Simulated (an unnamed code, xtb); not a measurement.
Stretching the N1–H2 bond in NH3 (SMILES N) (multiplicity 1 held, fragments rigid). Energies count from the point at 1.014 Å.
Geometry at that point (charge 0, multiplicity 1):
```xyz
4

N      0.000    -0.001     0.112
H     -0.586    -0.737    -0.265
H     -0.349     0.878    -0.252
H      0.932    -0.134    -0.265
```

R- and RO- levels are restricted; in cc, def2 and unpolarised 6-31G sets they are followed outwards from rest. Levels need not reach the same state.

Correlated levels freeze the cores.

Programs: the unnamed code with Gaussian orbitals; xtb for the GFN methods. Values without a source in brackets are computed. The GFN methods have no spin term and hold the electronic entropy of 300 K.

Question: One of these levels gives 207.98 kcal/mol for the energy at R = 3.243 Å. Which one is it?
A) R-HF/6-31G
B) GFN2-xTB
C) R-CCSD/6-31G

Answer: A, R-HF/6-31G. The others give 135.24 (GFN2-xTB), 106.10 (R-CCSD/6-31G). This far out, CCSD on a closed-shell reference ends too high for its basis, and R-HF far more so: that is a failure of these methods, not the bond's true energy.

Doubts at one or more of the structures used: a restricted determinant that unrestricted orbitals would lower (R-HF/6-31G, R-CCSD/6-31G); other coupled-cluster roots lie near (R-CCSD/6-31G); T1 above 0.05 (R-CCSD/6-31G).
